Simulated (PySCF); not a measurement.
# Ways to converge the SCF of AlP (triplet), part 2 of 3

PySCF 2.14.0; each run moves one setting of the base script, with the edits that it forces. The steps go on from the part before.

### 5 DIIS space 12

Run 3 changes DIIS space: default → 12.

input.py reads:

```python
from pyscf import gto, scf

mol = gto.M(
    atom='Al 0 0 0; P 0 0 2.034',
    basis='def2-svp',
    charge=0,
    spin=2,
    verbose=4,
)
mf = scf.ROHF(mol)
mf.diis_space = 12
mf.kernel()
mf.analyze()
print('orbital energies (hartree):', mf.mo_energy[..., max(0, mol.nelec[1]-3):mol.nelec[0]+3].round(4))
```

Command:

```console
$ python input.py
```

The log of the run:

```text
PySCF version 2.14.0

[INPUT] verbose = 4
[INPUT] num. atoms = 2
[INPUT] num. electrons = 28
[INPUT] charge = 0
[INPUT] spin (= nelec alpha-beta = 2S) = 2
[INPUT] symmetry False subgroup None
[INPUT] Mole.unit = angstrom
[INPUT] Symbol           X                Y                Z      unit          X                Y                Z       unit  Magmom
[INPUT]  1 Al     0.000000000000   0.000000000000   0.000000000000 AA    0.000000000000   0.000000000000   0.000000000000 Bohr   0.0
[INPUT]  2 P      0.000000000000   0.000000000000   2.034000000000 AA    0.000000000000   0.000000000000   3.843702937365 Bohr   0.0

nuclear repulsion = 50.732328480531
number of shells = 16
number of NR pGTOs = 72
number of NR cGTOs = 36
basis = def2-svp
ecp = {}

******** <class 'pyscf.scf.rohf.ROHF'> ********
method = ROHF
initial guess = minao
damping factor = 0
level_shift factor = 0
DIIS = <class 'pyscf.scf.diis.CDIIS'>
diis_start_cycle = 1
diis_space = 12
diis_damp = 0
SCF conv_tol = 1e-09
SCF conv_tol_grad = None
SCF max_cycles = 50
direct_scf = True
direct_scf_tol = 1e-13
num. doubly occ = 13  num. singly occ = 2
Set gradient conv threshold to 3.16228e-05
init E= -582.409222330184
  HOMO = -0.135200745298935  LUMO = 0.0497607839652799  gap/eV = 5.03306
cycle= 1 E= -582.370819897578  delta_E= 0.0384  |g|= 0.15  |ddm|=  1.2
  HOMO = -0.15455288078576  LUMO = 0.0502538852295424  gap/eV = 5.57308
cycle= 2 E= -582.381003363594  delta_E= -0.0102  |g|= 0.104  |ddm|= 0.46
  HOMO = -0.171623725344742  LUMO = 0.0637837632701375  gap/eV = 6.40576
cycle= 3 E= -582.389175750952  delta_E= -0.00817  |g|= 0.0251  |ddm|= 0.213
  HOMO = -0.166459581019289  LUMO = 0.0674288283291786  gap/eV = 6.36443
cycle= 4 E= -582.389904669067  delta_E= -0.000729  |g|= 0.0115  |ddm|= 0.0615
  HOMO = -0.167781944153921  LUMO = 0.0667648375483774  gap/eV = 6.38234
cycle= 5 E= -582.390303276658  delta_E= -0.000399  |g|= 0.00875  |ddm|= 0.0433
  HOMO = -0.167176263019999  LUMO = 0.0666484376482663  gap/eV = 6.36269
cycle= 6 E= -582.390715424746  delta_E= -0.000412  |g|= 0.00546  |ddm|= 0.057
  HOMO = -0.165334997228408  LUMO = 0.0668512985649565  gap/eV = 6.31811
cycle= 7 E= -582.391092571346  delta_E= -0.000377  |g|= 0.00198  |ddm|= 0.0949
  HOMO = -0.165013745894643  LUMO = 0.066868509966848  gap/eV = 6.30984
cycle= 8 E= -582.391117737219  delta_E= -2.52e-05  |g|= 0.000586  |ddm|= 0.0185
  HOMO = -0.164890360442184  LUMO = 0.0669045665865593  gap/eV = 6.30746
cycle= 9 E= -582.391121296681  delta_E= -3.56e-06  |g|= 0.000159  |ddm|= 0.00873
  HOMO = -0.164886406192926  LUMO = 0.0668968737103515  gap/eV = 6.30714
cycle= 10 E= -582.391121467827  delta_E= -1.71e-07  |g|= 4.43e-05  |ddm|= 0.0016
  HOMO = -0.164880363408028  LUMO = 0.066895970151897  gap/eV = 6.30696
cycle= 11 E= -582.391121478022  delta_E= -1.02e-08  |g|= 8.26e-06  |ddm|= 0.000512
  HOMO = -0.164881182442963  LUMO = 0.066895651795764  gap/eV = 6.30697
cycle= 12 E= -582.391121478106  delta_E= -8.44e-11  |g|= 3.03e-06  |ddm|= 6.04e-05
  HOMO = -0.16488047367135  LUMO = 0.066895723783766  gap/eV = 6.30695
Extra cycle  E= -582.391121478125  delta_E= -1.93e-11  |g|= 1.48e-06  |ddm|= 1.14e-05
converged SCF energy = -582.391121478125
**** SCF Summaries ****
Total Energy =                        -582.391121478125456
Nuclear Repulsion Energy =              50.732328480530981
One-electron Energy =                 -909.676614234505792
Two-electron Energy =                  276.553164275849383
Two-electron Coulomb Energy =          317.333807904514174
DFT Exchange-Correlation Energy =      -40.780643628664791
HOMO-LUMO gap [eV] =                     6.306951579198897
**** MO energy ****
                Roothaan           | alpha              | beta
MO #1   energy= -79.8833989065818  | -79.886701606998   | -79.8800962061656  occ= 2
MO #2   energy= -58.4794056371028  | -58.4819930081356  | -58.4768182660699  occ= 2
MO #3   energy= -7.45714355730186  | -7.46081389608839  | -7.45347321851969  occ= 2
MO #4   energy= -5.35395919738881  | -5.35988485258369  | -5.34803354219713  occ= 2
MO #5   energy= -5.35370143419247  | -5.36585395391774  | -5.34154891443372  occ= 2
MO #6   energy= -5.35139120754161  | -5.35305498140253  | -5.34972743368069  occ= 2
MO #7   energy= -4.91997089855841  | -4.92423705852709  | -4.9157047385972   occ= 2
MO #8   energy= -3.23353317262829  | -3.24219744951288  | -3.22486889556992  occ= 2
MO #9   energy= -3.23296763904995  | -3.2364923431956   | -3.22944293491761  occ= 2
MO #10  energy= -3.23209637963639  | -3.23392300674178  | -3.23026975253099  occ= 2
MO #11  energy= -0.739856488652976 | -0.79348975741968  | -0.686223205362405 occ= 2
MO #12  energy= -0.405060359137524 | -0.45045030177229  | -0.359670141148917 occ= 2
MO #13  energy= -0.299128856404084 | -0.312223658077782 | -0.286034054730397 occ= 2
MO #14  energy= -0.169410513644013 | -0.332845102093879 | -0.0059760937254927 occ= 1
MO #15  energy= -0.16488047367135  | -0.354207782046506 | 0.0244467881538282 occ= 1
MO #16  energy= 0.066895723783766  | 0.0503554442684435 | 0.0834360032990875 occ= 0
MO #17  energy= 0.068443200460236  | 0.0351831102802847 | 0.101703332230862  occ= 0
MO #18  energy= 0.150149338219655  | 0.13366935348756   | 0.166629217633576  occ= 0
MO #19  energy= 0.219470547356565  | 0.201213764989885  | 0.237727439364272  occ= 0
MO #20  energy= 0.436028766454998  | 0.417405197222003  | 0.454652336789474  occ= 0
MO #21  energy= 0.437927511628338  | 0.431515574508623  | 0.444339448748048  occ= 0
MO #22  energy= 0.462444599887187  | 0.432236453599865  | 0.492652627649661  occ= 0
MO #23  energy= 0.528465245671883  | 0.517420860862018  | 0.539509635157947  occ= 0
MO #24  energy= 0.563212427944167  | 0.527796280650052  | 0.598628574053862  occ= 0
MO #25  energy= 0.568321218309617  | 0.544475679239906  | 0.592166757379333  occ= 0
MO #26  energy= 0.578972713441804  | 0.563616232522005  | 0.594329194361608  occ= 0
MO #27  energy= 0.578989031381523  | 0.563113876901441  | 0.594864185716885  occ= 0
MO #28  energy= 0.641820940040567  | 0.618664856729049  | 0.664977001049812  occ= 0
MO #29  energy= 0.817675630123096  | 0.785555326684091  | 0.849795939773385  occ= 0
MO #30  energy= 0.826987167444822  | 0.820501331338083  | 0.83347300355157   occ= 0
MO #31  energy= 0.843836193783778  | 0.815558322882992  | 0.872114064684565  occ= 0
MO #32  energy= 0.843852536235415  | 0.815600998394642  | 0.872104074359374  occ= 0
MO #33  energy= 1.01656635759444   | 0.99960867773021   | 1.03352404716937   occ= 0
MO #34  energy= 1.03304549533579   | 1.00768875162373   | 1.0584022378586    occ= 0
MO #35  energy= 1.04716787528345   | 1.03540581239535   | 1.05892993817156   occ= 0
MO #36  energy= 1.41431149404728   | 1.40014693456385   | 1.42847605400437   occ= 0
 ** Mulliken pop on meta-lowdin orthogonal AOs  **
 ** Mulliken pop  **
pop of  0 Al 1s           1.99999
pop of  0 Al 2s           1.99967
pop of  0 Al 3s           1.31610
pop of  0 Al 4s           0.00878
pop of  0 Al 2px          1.99999
pop of  0 Al 2py          1.99998
pop of  0 Al 2pz          1.99997
pop of  0 Al 3px          0.41047
pop of  0 Al 3py          0.29040
pop of  0 Al 3pz          0.63142
pop of  0 Al 4px          0.00007
pop of  0 Al 4py          0.00012
pop of  0 Al 4pz          0.01021
pop of  0 Al 3dxy         0.00002
pop of  0 Al 3dyz         0.00828
pop of  0 Al 3dz^2        0.00462
pop of  0 Al 3dxz         0.01106
pop of  0 Al 3dx2-y2      0.00000
pop of  1 P 1s            2.00000
pop of  1 P 2s            1.99947
pop of  1 P 3s            1.73632
pop of  1 P 4s            0.00766
pop of  1 P 2px           1.99997
pop of  1 P 2py           1.99995
pop of  1 P 2pz           1.99997
pop of  1 P 3px           1.26228
pop of  1 P 3py           1.00245
pop of  1 P 3pz           1.27387
pop of  1 P 4px           0.00099
pop of  1 P 4py           0.00066
pop of  1 P 4pz           0.00065
pop of  1 P 3dxy          0.00002
pop of  1 P 3dyz          0.00600
pop of  1 P 3dz^2         0.01124
pop of  1 P 3dxz          0.00733
pop of  1 P 3dx2-y2       0.00000
 ** Mulliken atomic charges  **
charge of    0Al =      0.30884
charge of    1P =     -0.30884
Dipole moment(X, Y, Z, Debye): -0.00000,  0.00000, -3.15081
orbital energies (hartree): [-0.7399 -0.4051 -0.2991 -0.1694 -0.1649  0.0669  0.0684  0.1501]
```

Run time: 0.68 s. Hardware: 1 thread, shared host.

Outcome: E(SCF) = -582.391121 Eh (no change), 12 cycles, μ = 3.15 D.

### 6 Convergence threshold 1e-07 hartree

Run 4 changes convergence threshold: default → 1e-07 hartree.

input.py reads:

```python
from pyscf import gto, scf

mol = gto.M(
    atom='Al 0 0 0; P 0 0 2.034',
    basis='def2-svp',
    charge=0,
    spin=2,
    verbose=4,
)
mf = scf.ROHF(mol)
mf.conv_tol = 1e-07
mf.kernel()
mf.analyze()
print('orbital energies (hartree):', mf.mo_energy[..., max(0, mol.nelec[1]-3):mol.nelec[0]+3].round(4))
```

Command:

```console
$ python input.py
```

The log of the run:

```text
PySCF version 2.14.0

[INPUT] verbose = 4
[INPUT] num. atoms = 2
[INPUT] num. electrons = 28
[INPUT] charge = 0
[INPUT] spin (= nelec alpha-beta = 2S) = 2
[INPUT] symmetry False subgroup None
[INPUT] Mole.unit = angstrom
[INPUT] Symbol           X                Y                Z      unit          X                Y                Z       unit  Magmom
[INPUT]  1 Al     0.000000000000   0.000000000000   0.000000000000 AA    0.000000000000   0.000000000000   0.000000000000 Bohr   0.0
[INPUT]  2 P      0.000000000000   0.000000000000   2.034000000000 AA    0.000000000000   0.000000000000   3.843702937365 Bohr   0.0

nuclear repulsion = 50.732328480531
number of shells = 16
number of NR pGTOs = 72
number of NR cGTOs = 36
basis = def2-svp
ecp = {}

******** <class 'pyscf.scf.rohf.ROHF'> ********
method = ROHF
initial guess = minao
damping factor = 0
level_shift factor = 0
DIIS = <class 'pyscf.scf.diis.CDIIS'>
diis_start_cycle = 1
diis_space = 8
diis_damp = 0
SCF conv_tol = 1e-07
SCF conv_tol_grad = None
SCF max_cycles = 50
direct_scf = True
direct_scf_tol = 1e-13
num. doubly occ = 13  num. singly occ = 2
Set gradient conv threshold to 0.000316228
init E= -582.409222330184
  HOMO = -0.135200745298935  LUMO = 0.0497607839652799  gap/eV = 5.03306
cycle= 1 E= -582.370819897578  delta_E= 0.0384  |g|= 0.15  |ddm|=  1.2
  HOMO = -0.15455288078576  LUMO = 0.0502538852295424  gap/eV = 5.57308
cycle= 2 E= -582.381003363594  delta_E= -0.0102  |g|= 0.104  |ddm|= 0.46
  HOMO = -0.171623725344742  LUMO = 0.0637837632701375  gap/eV = 6.40576
cycle= 3 E= -582.389175750952  delta_E= -0.00817  |g|= 0.0251  |ddm|= 0.213
  HOMO = -0.166459581019289  LUMO = 0.0674288283291786  gap/eV = 6.36443
cycle= 4 E= -582.389904669067  delta_E= -0.000729  |g|= 0.0115  |ddm|= 0.0615
  HOMO = -0.167781944153921  LUMO = 0.0667648375483774  gap/eV = 6.38234
cycle= 5 E= -582.390303276658  delta_E= -0.000399  |g|= 0.00875  |ddm|= 0.0433
  HOMO = -0.167176263019999  LUMO = 0.0666484376482663  gap/eV = 6.36269
cycle= 6 E= -582.390715424746  delta_E= -0.000412  |g|= 0.00546  |ddm|= 0.057
  HOMO = -0.165334997228408  LUMO = 0.0668512985649565  gap/eV = 6.31811
cycle= 7 E= -582.391092571346  delta_E= -0.000377  |g|= 0.00198  |ddm|= 0.0949
  HOMO = -0.165013745894643  LUMO = 0.066868509966848  gap/eV = 6.30984
cycle= 8 E= -582.391117737219  delta_E= -2.52e-05  |g|= 0.000586  |ddm|= 0.0185
  HOMO = -0.164890360442184  LUMO = 0.0669045665865593  gap/eV = 6.30746
cycle= 9 E= -582.391121296681  delta_E= -3.56e-06  |g|= 0.000159  |ddm|= 0.00873
  HOMO = -0.164887501066379  LUMO = 0.0668936292038176  gap/eV = 6.30709
cycle= 10 E= -582.391121465009  delta_E= -1.68e-07  |g|= 4.77e-05  |ddm|= 0.00153
  HOMO = -0.164885393742539  LUMO = 0.0668966060607947  gap/eV = 6.30711
cycle= 11 E= -582.391121476837  delta_E= -1.18e-08  |g|= 2.39e-05  |ddm|= 0.000395
  HOMO = -0.164878947000512  LUMO = 0.0668947856075335  gap/eV = 6.30688
Extra cycle  E= -582.391121477468  delta_E= -6.31e-10  |g|= 1.22e-05  |ddm|= 7.87e-05
converged SCF energy = -582.391121477468
**** SCF Summaries ****
Total Energy =                        -582.391121477467891
Nuclear Repulsion Energy =              50.732328480530981
One-electron Energy =                 -909.676539262235679
Two-electron Energy =                  276.553089304236721
Two-electron Coulomb Energy =          317.333723105487650
DFT Exchange-Correlation Energy =      -40.780633801250929
HOMO-LUMO gap [eV] =                     6.306884507293777
**** MO energy ****
                Roothaan           | alpha              | beta
MO #1   energy= -79.8833890632755  | -79.8866921408422  | -79.880085985709   occ= 2
MO #2   energy= -58.4794125761619  | -58.481999646831   | -58.4768255054935  occ= 2
MO #3   energy= -7.4571361523928   | -7.46080688623476  | -7.45346541861239  occ= 2
MO #4   energy= -5.35395169360297  | -5.35987878246018  | -5.34802460474645  occ= 2
MO #5   energy= -5.35369362917275  | -5.36584681456824  | -5.34154044337423  occ= 2
MO #6   energy= -5.35138341349876  | -5.35304736989427  | -5.34971945710325  occ= 2
MO #7   energy= -4.9199760347108   | -4.92424160610984  | -4.91571046334745  occ= 2
MO #8   energy= -3.23353812685009  | -3.24220196486854  | -3.22487428870918  occ= 2
MO #9   energy= -3.23297234857124  | -3.23649658083743  | -3.22944811610437  occ= 2
MO #10  energy= -3.2321011009989   | -3.23392748853417  | -3.23027471346363  occ= 2
MO #11  energy= -0.739856311672982 | -0.793493477326203 | -0.686218953189612 occ= 2
MO #12  energy= -0.40505983257461  | -0.450456557036525 | -0.359662445662317 occ= 2
MO #13  energy= -0.299128843258756 | -0.312224368429571 | -0.286033318087939 occ= 2
MO #14  energy= -0.169410729404575 | -0.332837605365898 | -0.00598357480750306 occ= 1
MO #15  energy= -0.164878947000512 | -0.354210375562883 | 0.0244505736706058 occ= 1
MO #16  energy= 0.0668947856075335 | 0.0503554304961296 | 0.0834341407189547 occ= 0
MO #17  energy= 0.0684405010907203 | 0.0351832864838212 | 0.101699648151065  occ= 0
MO #18  energy= 0.150149939592515  | 0.133670093700754  | 0.166629106360347  occ= 0
MO #19  energy= 0.219468800690556  | 0.201213244082013  | 0.237725024655317  occ= 0
MO #20  energy= 0.436027927289519  | 0.417405098539447  | 0.454650587444821  occ= 0
MO #21  energy= 0.43792651024567   | 0.431514500897059  | 0.444338519594271  occ= 0
MO #22  energy= 0.462446374871873  | 0.432236935592936  | 0.492654710589906  occ= 0
MO #23  energy= 0.528466616552484  | 0.517420985993476  | 0.539512275637075  occ= 0
MO #24  energy= 0.563212369574363  | 0.527796999747222  | 0.598627679806604  occ= 0
MO #25  energy= 0.568321166961968  | 0.544476499207245  | 0.59216583471669   occ= 0
MO #26  energy= 0.578971749407024  | 0.56361650342509   | 0.594326995388951  occ= 0
MO #27  energy= 0.578988071663807  | 0.563114152136824  | 0.594861989810331  occ= 0
MO #28  energy= 0.641820686960612  | 0.618664556348136  | 0.664976690146228  occ= 0
MO #29  energy= 0.817676962974596  | 0.785555426056267  | 0.849798761646696  occ= 0
MO #30  energy= 0.826988911831436  | 0.820502581725674  | 0.833475241937194  occ= 0
MO #31  energy= 0.843838499418255  | 0.81555917340064   | 0.872117825435865  occ= 0
MO #32  energy= 0.843854849807076  | 0.815601859159999  | 0.872107834172689  occ= 0
MO #33  energy= 1.01656682982158   | 0.999607081941555  | 1.0335266624624    occ= 0
MO #34  energy= 1.03304626053687   | 1.00768748683798   | 1.05840497550578   occ= 0
MO #35  energy= 1.04716858155014   | 1.03540512108194   | 1.05893204201835   occ= 0
MO #36  energy= 1.4143106572923    | 1.40014439331796   | 1.4284769244577    occ= 0
 ** Mulliken pop on meta-lowdin orthogonal AOs  **
 ** Mulliken pop  **
pop of  0 Al 1s           1.99999
pop of  0 Al 2s           1.99967
pop of  0 Al 3s           1.31617
pop of  0 Al 4s           0.00878
pop of  0 Al 2px          1.99999
pop of  0 Al 2py          1.99998
pop of  0 Al 2pz          1.99997
pop of  0 Al 3px          0.41046
pop of  0 Al 3py          0.29039
pop of  0 Al 3pz          0.63140
pop of  0 Al 4px          0.00007
pop of  0 Al 4py          0.00012
pop of  0 Al 4pz          0.01021
pop of  0 Al 3dxy         0.00002
pop of  0 Al 3dyz         0.00828
pop of  0 Al 3dz^2        0.00462
pop of  0 Al 3dxz         0.01106
pop of  0 Al 3dx2-y2      0.00000
pop of  1 P 1s            2.00000
pop of  1 P 2s            1.99947
pop of  1 P 3s            1.73632
pop of  1 P 4s            0.00766
pop of  1 P 2px           1.99997
pop of  1 P 2py           1.99995
pop of  1 P 2pz           1.99997
pop of  1 P 3px           1.26229
pop of  1 P 3py           1.00246
pop of  1 P 3pz           1.27383
pop of  1 P 4px           0.00099
pop of  1 P 4py           0.00066
pop of  1 P 4pz           0.00065
pop of  1 P 3dxy          0.00002
pop of  1 P 3dyz          0.00600
pop of  1 P 3dz^2         0.01123
pop of  1 P 3dxz          0.00733
pop of  1 P 3dx2-y2       0.00000
 ** Mulliken atomic charges  **
charge of    0Al =      0.30881
charge of    1P =     -0.30881
Dipole moment(X, Y, Z, Debye):  0.00000,  0.00000, -3.15037
orbital energies (hartree): [-0.7399 -0.4051 -0.2991 -0.1694 -0.1649  0.0669  0.0684  0.1501]
```

It took 0.68 s on 1 thread, shared host.

This run: E(SCF) = -582.391121 Eh (no change), 11 cycles, μ = 3.15 D.

(Part 2 of 3 ends here.)
